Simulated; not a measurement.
For antifluorite Na₂Se, LDA (plane waves, PAW) gives:

- lattice parameter a = 6.644 Å
- bulk modulus B0 = 28.7 GPa
- cohesive energy = 3.08 eV/atom
- band gap at the measured cell = 1.82 eV
- formation enthalpy = -1.076 eV/atom

Task: What does PBE0 (PAW) give for the same quantities?

Result: 
- lattice constant a: 6.800 Å (grows by 2.3 %)
- bulk modulus: 25.6 GPa (shrinks by 11 %)
- cohesive energy: 2.68 eV/atom (decreases by 0.40 eV/atom)
- band gap at the measured cell: 3.59 eV (goes up by 1.77 eV)
- formation enthalpy: -1.199 eV/atom (moves by -0.123 eV/atom)

Changes are worked out from the printed values.

Unless a cell is named, each level is at its own relaxed cell (LDA 24.44, PBE0 26.20 Å³/atom).

Levels without +SOC have no spin–orbit coupling; where heavier elements are present it shifts gaps, mostly down, and can invert bands. Density-functional gaps are differences of (generalised) Kohn–Sham levels.

The program's density-functional and Hartree–Fock values are scalar-relativistic unless marked +SOC, with PAW data made under PBE.
